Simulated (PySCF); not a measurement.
A mixed set of molecules. Level of theory: PySCF 2.14.0, density-fitted response routines, TDDFT PBE0/def2-SVPD, vertical, gas phase, core orbitals frozen in the response. Geometries: GFN2-xTB; one conformer of each isolated species. Triplets are in the Tamm–Dancoff approximation. Ions are computed without counter-ions or solvent.

Question: Rank by computed S1–T1 gap, lowest first.
A. `C=C(C(=O)OC)C(F)(F)F`
B. `FC(F)(F)OC1=COCC1`
C. `COCOC(=O)OC`
D. `O=C(OCF)C(C(F)F)=C`
E. `N/C=C/C=C/C=[NH2+]`
F. `FC(F)(F)C(F)(F)C1CC1`
G. `N(=C\c1ccccn1)/C`
H. `Cn1ccc[n+]1C`

Answer: F (0.21 eV), C (0.48 eV), G (0.75 eV), A (0.96 eV), D (1.15 eV), H (1.63 eV), B (1.87 eV), E (2.00 eV).

```csv
SMILES,S1−T1 (eV),S1 (eV),T1 (eV),S1 mainly,T1 mainly,f(S1)
FC(F)(F)C(F)(F)C1CC1,0.21,8.63,8.43,H→L (89%),H→L (88%),0.007
COCOC(=O)OC,0.48,7.14,6.66,H-1→L+1 (77%),H-1→L+1 (78%),0.000
C/N=C/c1ccccn1,0.75,4.17,3.43,H-1→L (96%),H→L (89%),0.001
C=C(C(=O)OC)C(F)(F)F,0.96,4.88,3.92,H→L (97%),H-1→L (89%),0.000
C=C(C(=O)OCF)C(F)F,1.15,4.96,3.82,H→L (77%),H-1→L (66%),0.001
Cn1ccc[n+]1C,1.63,6.28,4.65,H→L (93%),H→L (99%),0.147
FC(F)(F)OC1=COCC1,1.87,5.79,3.92,H→L+1 (97%),H→L (92%),0.002
N/C=C/C=C/C=[NH2+],2.00,4.16,2.15,H→L (98%),H→L (99%),1.162
```

H and L stand for HOMO and LUMO. For `C/N=C/c1ccccn1`, `C=C(C(=O)OC)C(F)(F)F`, `C=C(C(=O)OCF)C(F)F` and `FC(F)(F)OC1=COCC1` the leading configurations of S1 and T1 differ. Singlets come from full response and triplets from the Tamm–Dancoff approximation.

Timing: 8 timed runs behind this (TDDFT PBE0/def2-SVPD; inputs of 15 to 17 atoms) took 31 s to 2.5 min of wall time each (median 53 s), on one thread of Arm Neoverse V1 or Arm Neoverse V2 (where recorded). Some hosts were shared, so the times are rough.
